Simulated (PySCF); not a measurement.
C4H9OS (doublet state).
Structure used (GFN2-xTB), in Å, numbered top down from 1:
```
atom  x, y, z in Å
C1    -1.9108   -0.6752    0.2041
C2    -1.2339    0.6874    0.1294
C3     0.2289    0.5543   -0.2890
S4     0.8998    2.2197   -0.6576
O5     0.9388   -0.0857    0.7111
C6     2.2460   -0.4650    0.3520
H7    -1.9136   -1.1573   -0.7714
H8    -2.9394   -0.5600    0.5363
H9    -1.3840   -1.3135    0.9081
H10   -1.2588    1.1699    1.1075
H11   -1.7468    1.3275   -0.5902
H12    0.3103    0.0100   -1.2452
H13    2.6728   -0.9609    1.2205
H14    2.2356   -1.1545   -0.5007
H15    2.8507    0.4112    0.0933
```

The species is `CC[C@@H]([S])OC` [radical].

Method used: PySCF 2.14.0, UKS B3LYP, pcH-1 on C H O S, non-relativistic, mean-field spin-orbit, GIAO. One conformer (not necessarily the lowest) at the GFN2-xTB geometry, without solvent, vibrations or thermal averaging. A GFN2-xTB geometry isn't a minimum of the functional, and hyperfine couplings can be far from their values at a DFT geometry, by a factor of two or more for some ions and for spin on atoms past the first row.

Output of the driver script. Atoms in this output count from 0.

```
UKS, coarse grid
  cycle   1  E = -631.15227378  |g| = 4.66e-01
  cycle   2  E = -631.03961793  |g| = 7.23e-01
  cycle   3  E = -631.23168462  |g| = 8.84e-02
  cycle   4  E = -631.23429364  |g| = 4.15e-02
  cycle   5  E = -631.23502914  |g| = 8.13e-03
  cycle   6  E = -631.23505793  |g| = 3.65e-03
  cycle   7  E = -631.23506554  |g| = 1.11e-03
  cycle   8  E = -631.23506628  |g| = 4.50e-04
UKS, final grid
  cycle   1  E = -631.23506761  |g| = 5.41e-04
  cycle   2  E = -631.23506794  |g| = 7.19e-04
  cycle   3  E = -631.23506833  |g| = 1.95e-04
  cycle   4  E = -631.23506861  |g| = 1.77e-04
  cycle   5  E = -631.23506984  |g| = 1.32e-04
  cycle   6  E = -631.23507042  |g| = 8.74e-05
  cycle   7  E = -631.23507072  |g| = 5.50e-05
  cycle   8  E = -631.23507074  |g| = 1.44e-05
  cycle   9  E = -631.23507074  |g| = 4.40e-06
E = -631.23507074 Eh   <S^2> = 0.7528 (exact 0.7500)
g shifts (ppm)      1          2          3
  rmc          -220       -220       -220
  gc            -14         56         37
  oz_so         -53      23891     311998
  total        -284      23728     311819
hyperfine (MHz)  atom isotope    a_iso     a_fc   dipolar eigenvalues
    0   13C       1.56       1.56     -1.08     -0.98      2.06
    1   13C      31.34      31.34     -3.29     -3.00      6.29
    2   13C     -15.16     -15.16     -2.93     -1.69      4.61
    3   33S      14.51      14.51    -88.57    -86.80    175.38
    4   17O       2.01       2.01     -1.05      0.00      1.05
    5   13C      -0.68      -0.68     -1.03     -0.16      1.19
    6    1H      -0.35      -0.35     -1.34     -0.54      1.88
    7    1H       1.22       1.22     -1.12     -0.46      1.58
    8    1H      -0.44      -0.44     -1.16     -0.74      1.89
    9    1H      -2.08      -2.08     -4.22     -1.80      6.02
   10    1H      -0.51      -0.51     -3.94     -2.12      6.06
   11    1H      64.75      64.75     -5.42     -2.20      7.62
   12    1H       1.23       1.23     -1.18     -0.99      2.17
   13    1H      -0.29      -0.29     -1.58     -1.39      2.96
   14    1H       4.17       4.17     -3.50     -2.78      6.27
```

**Question.** Find the weak point of this converged calculation.

**Answer.** The largest g shift is +0.312, past the limit of 0.03 at which the run flags a species of elements up to argon. The orbital-Zeeman/spin–orbit term is second order, a sum of spin–orbit matrix elements over excitation energies, so it grows and becomes less reliable as an excited state comes close; a shift this large should be checked with a method that treats spin–orbit coupling variationally or among several states. The contact and dipolar couplings don't rest on that expansion, but they belong to the state that the SCF found, and a close-lying state with the spin in another orbital would have other couplings; no stability test was run. The run left out the spin–orbit part of the hyperfine coupling.

**Question.** Where is the spin in this solution (atoms counted from 1)?

**Answer.** The largest Mulliken spin population is on S4 (+0.98). ⟨S²⟩ = 0.7528 against the exact 0.7500, so spin contamination is small. 

**Question.** Average a_iso over equivalent nuclei, turn it into first-order splittings with g = 2.0023, and give the multiplets for abundant isotopes (0.05 mT or more).

**Answer.** 
```json
{"nuclei (from 1)": "H12", "isotope": "1H", "I": "1/2", "position": "2 bonds from S4", "a_iso (MHz)": "64.8", "|a| (mT)": "2.31", "splits into": "1:1 doublet"}
{"nuclei (from 1)": "H10", "isotope": "1H", "I": "1/2", "position": "3 bonds from S4", "a_iso (MHz)": "-2.1", "|a| (mT)": "0.07", "splits into": "1:1 doublet"}
{"nuclei (from 1)": "H13/H14/H15", "isotope": "1H", "I": "1/2", "position": "4 bonds from S4", "a_iso (MHz)": "1.7", "|a| (mT)": "0.06", "splits into": "1:3:3:1 quartet"}
```

Means are taken over nuclei equivalent by connectivity, which assumes that they swap fast.

Cost: the PySCF run behind this (15 atoms in its input) took 43 s on one thread of AMD EPYC 7R43, with a peak memory of 0.89 GiB. The host was shared with other jobs.
